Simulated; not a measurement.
CoBr₂ (CdI2 type, P-3m1), DFT-PBE with PAW potentials, all energies at zero smearing, with the estimated change up to a 700 eV cutoff added, with one set of potentials and settings (totals compare only within such a set). Cell of 3 atoms (1 Co, 2 Br): -10693.446 eV.

| element | reference phase | E (eV/atom) |
|---|---|---|
| Co | P6_3/mmc, 2 atoms in the cell, spin-polarised | -5126.1559 |
| Br | Cmce, 4 atoms in the cell | -2783.1821 |

Formation energy per atom, worked out: (-10693.446 − 1×(-5126.1559) − 2×(-2783.1821))/3 = -0.309 eV/atom (-30 kJ per mol of atoms), at 0 K, without zero-point energy or fitted corrections.

Measured, for comparison: ΔH_f (eV/atom) -0.76 [room temperature; 298 K; as given in CRC Handbook of Chemistry and Physics, Standard Thermodynamic Properties of Chemical Substances] against -0.31. The calculation is for a static lattice.

The workflow started from an entry of the Crystallography Open Database (COD). Whether it is the stable phase at ambient conditions was not checked. The cell was relaxed with PBE under the symmetry of its start; whether a distortion lowers the energy is not shown. Magnetic state: ferromagnetic, chosen from 5 collinear starts compared on coarse meshes (ties went to the first, and starts can fall back to one state), not a proven ground state. The volume lies over 15 % above that of the usual cell of this phase: another minimum, or an error of the functional. No Hubbard U is applied. A crystal of weakly bound layers computed without a dispersion correction: the cell and the soft elastic constants depend strongly on that. The references are the lowest solids computed at this level, not always the standard phases.

Potentials: the later of the program's two PAW sets.
